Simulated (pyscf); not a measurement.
This saddle point was located with ωB97X-D3(BJ)/def2-SVP in PySCF.

```xyz
7

N     -0.3240     0.5825     0.1147
B     -1.5048    -0.0440    -0.4711
Cl    -1.8638    -1.7132    -0.0059
Cl    -2.1588     0.6656    -1.9544
H     -0.1390     0.3115     1.0792
H     -0.2987     1.5972     0.0252
H      0.9058     0.3159    -0.3971
```
Charge 0, spin multiplicity 2.

Surface: doublet, charge 0. Lowest wavenumbers (cm⁻¹): 1809i, 254, 266, 322, 349.

Question: Name the species on either side of this saddle.

Answer: `[NH2][B]([Cl])[Cl]` + `[H]` [doublet] <-> `[NH3]` + `[Cl][B][Cl]` [doublet], a substitution at N read from left to right: B–N broken and H–N formed. At ωB97M-D3(BJ)/def2-TZVP it lies +0.73 eV from the left side and -0.48 eV from the right (each side as separated species at their lowest minima found). On the product side the descent ends in an adduct with a B–N contact, 1.28 eV under the separated species and 0.89 eV under the saddle at ωB97X-D3(BJ)/def2-TZVP. At ωB97M-D3(BJ) the saddle lies under the separated products, which points to a path from their complex (located at ωB97X-D3(BJ) alone), and parting the products costs more than the saddle. What is counted as broken (B–N) persists as a longer contact in the product adduct; parting that adduct is a step of its own. This is the saddle that the search found; another between the same sides may lie lower. The angle at the attacked N is 120°.
